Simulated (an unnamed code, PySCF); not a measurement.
## Data sheet of C2H4O2 (SMILES COC=O)

**Molecular properties.** Highest occupied level: -8.15 eV (B3LYP/def2-TZVPD, PySCF) [1]. Highest occupied level: -6.75 eV (PBE/def2-TZVPD, PySCF) [2]. Highest occupied level: -6.72 eV (PBE/def2-TZVPD, PySCF) [1]. Orbital gap: 7.73 eV (B3LYP/def2-TZVPD, PySCF) [1]. Orbital gap: 5.38 eV (PBE/def2-TZVPD, PySCF) [2]. Orbital gap: 5.47 eV (PBE/def2-TZVPD, PySCF) [1]. Atomisation energy: 787.5 kcal/mol (CCSD(T)/CBS(cc-pVTZ,cc-pVQZ) + [CCSDT(Q) - CCSD(T)]/cc-pVDZ + core + X2C, the unnamed code) [3]. Atomisation energy De: 3287.1 kJ/mol (RI-MP2/CBS(aug-cc-pVTZ,aug-cc-pVQZ)+[CCSD(T)-MP2]/aug-cc-pVTZ, the unnamed code) [4].

[1] gas phase, geometry ωB97X-D3(BJ)/def2-SVP. [2] gas phase, geometry PBE-D3(BJ)/def2-SVP. [3] electronic, to ground-state atoms. No spin-orbit coupling. [4] geometry B3LYP-D3(BJ)/def2-TZVP (unnamed code). Frozen core, no spin-orbit coupling.

Levels differ between rows, so values are not all on one footing.
